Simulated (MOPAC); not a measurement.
**C4H4ClN (SMILES Clc1ccc[nH]1) at PM7**

What is the vertical ionisation energy of C4H4ClN at PM7? 

The results are computed with MOPAC 23.2.5.

3 further runs of the same task are left out: 3 set aside as unsound or not needed.

## (1) Starting point

The species is C4H4ClN (10 atoms), meant as a singlet with charge 0. SMILES: `Clc1ccc[nH]1`. The shape was relaxed beforehand at PM7.

Bond lengths: Cl1–C2 1.681 Å, C2–C3 1.389 Å, C3–C4 1.424 Å, C4–C5 1.394 Å, C2–N6 1.389 Å, C5–N6 1.392 Å, C3–H7 1.069 Å, C4–H8 1.069 Å, C5–H9 1.072 Å, N6–H10 0.995 Å. Some angles: Cl1–C2–C3 129.3°, Cl1–C2–N6 121.0°, C3–C2–N6 109.7°, C2–C3–C4 106.4°, C3–C4–C5 107.9°, C4–C5–N6 108.4°, C2–N6–C5 107.6°, C2–C3–H7 127.3°, C4–C3–H7 126.3°, C3–C4–H8 125.5°.

## (2) The harmonic vibrations at PM7

Input file c4h4cln.mop:

```
THERMO(298,398,100) FORCE PM7 AUX(PRECISION=9) THREADS=1


Cl     1.688557 +1     0.262162 +1    -2.204466 +1
C      0.689332 +1     0.040860 +1    -0.870617 +1
C      0.394457 +1    -1.125414 +1    -0.177179 +1
C     -0.502745 +1    -0.756916 +1     0.865644 +1
C     -0.724375 +1     0.616481 +1     0.773974 +1
N      0.012139 +1     1.110765 +1    -0.299034 +1
H      0.761986 +1    -2.109278 +1    -0.377540 +1
H     -0.925446 +1    -1.424433 +1     1.585905 +1
H     -1.336260 +1     1.254241 +1     1.379793 +1
H      0.048121 +1     2.057584 +1    -0.602734 +1
```

Launch:

```sh
$ mopac c4h4cln.mop
```

c4h4cln.out:

```text
MOPAC v23.2.5
PM7 CALCULATION RESULTS
[...]
           Empirical Formula: C4 H4 N Cl  =    10 atoms
      MOLECULAR POINT GROUP   :   Cs
[...]
 DIPOLE           X         Y         Z       TOTAL
 POINT-CHG.     1.068    -1.341    -0.000     1.714
 HYBRID        -0.262    -0.766     0.000     0.809
 SUM            0.806    -2.107    -0.000     2.256
          GRADIENT NORM =   0.02465
[...]
          ZERO POINT ENERGY      43.796 KCAL/MOL
[...]
 FREQUENCY           212.72         C  3 -- C  4         +13.2% (147.5%)      0.0%
[...]
 FREQUENCY           288.74         C  3 -- N  6         +10.4% (217.7%)      0.3%
[...]
 FREQUENCY          2779.55         C  5 -- H  9         +89.9% ( 97.6%)    100.0%
[...]
 FREQUENCY          2795.18         C  3 -- H  7         +55.2% ( 76.4%)    100.0%
[...]
 FREQUENCY          2802.14         C  4 -- H  8         +50.2% ( 73.0%)    100.0%
[...]
 FREQUENCY          2830.30         N  6 -- H 10         +89.8% ( 97.0%)    100.0%
[...]
   TEMP. (K)   PARTITION FUNCTION   H.O.F.    ENTHALPY  HEAT CAPACITY ENTROPY
                                   KCAL/MOL   CAL/MOLE    CAL/K/MOL  CAL/K/MOL
 298.00  VIB.     0.3114D+01                  1349.3176    11.9482     6.7852
         ROT.     0.1557D+06                   888.2803     2.9808    26.7389
         INT.     0.4848D+06                  2237.5979    14.9290    33.5241
         TRA.     0.9891D+27                  1480.4672     4.9680    39.7612
         TOT.                       20.450    3718.0651    19.8970    73.2853
 298.00  VIB.     0.3114D+01                  1349.3176    11.9482     6.7852
         ROT.     0.1557D+06                   888.2803     2.9808    26.7389
[...]
           FORCE CONSTANT IN CARTESIAN COORDINATES (Millidynes/A)
    ATOM   CHEMICAL       X               Y               Z
   NUMBER   SYMBOL  FORCE CONSTANT  FORCE CONSTANT  FORCE CONSTANT
      1      Cl        4.443621        0.426400        0.144857
      2       C       11.132198        9.889564        1.523383
      3       C        9.085473       12.166527        2.165127
      4       C       10.616766       10.640784        2.227079
      5       C        9.994071       11.516808        2.029833
      6       N       10.471837       11.899458        0.911996
      7       H        0.968338        4.181181        0.373054
      8       H        3.374459        1.781310        0.376773
      9       H        2.631008        2.507675        0.344699
     10       H        1.591716        3.994462        0.178877
[...]
 * JOB ENDED NORMALLY *
[...]
```

It took 0.4 s on 1 thread of AMD EPYC 7R43 (Zen 3), shared host.

## (3) The doublet cation: the energy at PM7

Input file mol.mop:

```
PM7 CHARGE=1 1SCF DISP AUX(PRECISION=6) T=10M THREADS=1
C4H4ClN energy

Cl 1.688557 1 0.262162 1 -2.204466 1
C 0.689332 1 0.040860 1 -0.870617 1
C 0.394457 1 -1.125414 1 -0.177179 1
C -0.502745 1 -0.756916 1 0.865644 1
C -0.724375 1 0.616481 1 0.773974 1
N 0.012139 1 1.110765 1 -0.299034 1
H 0.761986 1 -2.109278 1 -0.377540 1
H -0.925446 1 -1.424433 1 1.585905 1
H -1.336260 1 1.254241 1 1.379793 1
H 0.048121 1 2.057584 1 -0.602734 1
```

Launch:

```sh
$ mopac mol.mop
```

mol.out:

```text
MOPAC v23.2.5
PM7 CALCULATION RESULTS
[...]
           Empirical Formula: C4 H4 N Cl  =    10 atoms
      MOLECULAR POINT GROUP   :   Cs
[...]
     SCF FIELD WAS ACHIEVED
[...]
                              SUM =        222.83359 KCAL/MOL = FINAL HEAT OF FORMATION
          TOTAL ENERGY            =       -989.11218 EV
          ELECTRONIC ENERGY       =      -3573.03265 EV
          CORE-CORE REPULSION     =       2583.92046 EV
          COSMO AREA              =        123.76 SQUARE ANGSTROMS
          COSMO VOLUME            =        112.12 CUBIC ANGSTROMS
          IONIZATION POTENTIAL    =         15.358488 EV
          ALPHA SOMO LUMO (EV)    =        -15.358 -5.872
          BETA  SOMO LUMO (EV)    =        -15.975 -8.367
          NO. OF ALPHA ELECTRONS  =         16
          NO. OF BETA  ELECTRONS  =         15
          MOLECULAR WEIGHT        =        101.5353         POINT GROUP:  Cs
[...]
                             CARTESIAN COORDINATES
   1   Cl        1.688557000     0.262162000    -2.204466000
   2    C        0.689332000     0.040860000    -0.870617000
   3    C        0.394457000    -1.125414000    -0.177179000
   4    C       -0.502745000    -0.756916000     0.865644000
   5    C       -0.724375000     0.616481000     0.773974000
   6    N        0.012139000     1.110765000    -0.299034000
   7    H        0.761986000    -2.109278000    -0.377540000
   8    H       -0.925446000    -1.424433000     1.585905000
   9    H       -1.336260000     1.254241000     1.379793000
  10    H        0.048121000     2.057584000    -0.602734000
           Empirical Formula: C4 H4 N Cl  =    10 atoms
[...]
              NET ATOMIC CHARGES AND DIPOLE CONTRIBUTIONS
  ATOM NO.   TYPE          CHARGE      No. of ELECS.   s-Pop       p-Pop       d-Pop
    1         Cl           0.240207        6.7598     1.98460     4.76765     0.00755
    2          C           0.159401        3.8406     1.13526     2.70534
    3          C          -0.114929        4.1149     1.10353     3.01140
    4          C          -0.150504        4.1505     1.10295     3.04755
    5          C           0.175955        3.8240     1.13021     2.69383
    6          N          -0.335644        5.3356     1.51954     3.81611
    7          H           0.225310        0.7747     0.77469
    8          H           0.223516        0.7765     0.77648
    9          H           0.219781        0.7802     0.78022
   10          H           0.356909        0.6431     0.64309
 DIPOLE           X         Y         Z       TOTAL
 POINT-CHG.    -2.197     0.803     2.580     3.482
 HYBRID        -0.019     0.805    -0.195     0.829
 SUM           -2.216     1.608     2.385     3.631
[...]
                    (S**2)  =    0.774434
[...]
 * JOB ENDED NORMALLY *
[...]
```

Run time: 0.1 s. Hardware: 1 thread of AMD EPYC 7R43 (Zen 3), shared host.

## (4) What came out

Level: PM7.

```
                                          quantity           value
                     run 2, PM7: heat of formation   20.5 kcal/mol
            run 2, PM7: lowest harmonic wavenumber        213 cm⁻¹
           run 2, PM7: highest harmonic wavenumber       2830 cm⁻¹
                     run 2, PM7: zero-point energy    183.2 kJ/mol
                      doublet cation: total energy    -36.34920 Eh
        doublet cation: HOMO energy (over α and β)       -15.36 eV
        doublet cation: LUMO energy (over α and β)        -8.37 eV
                 doublet cation: dispersion energy    -2.51 kJ/mol
                 doublet cation: heat of formation  222.8 kcal/mol
                              doublet cation: ⟨S²⟩           0.774
vertical ionisation energy (to the doublet cation)        8.776 eV
```

In words: Removing an electron at fixed nuclei costs 8.78 eV (202 kcal/mol). All 24 modes (run 2, PM7) are real, so the shape is a minimum at this level.
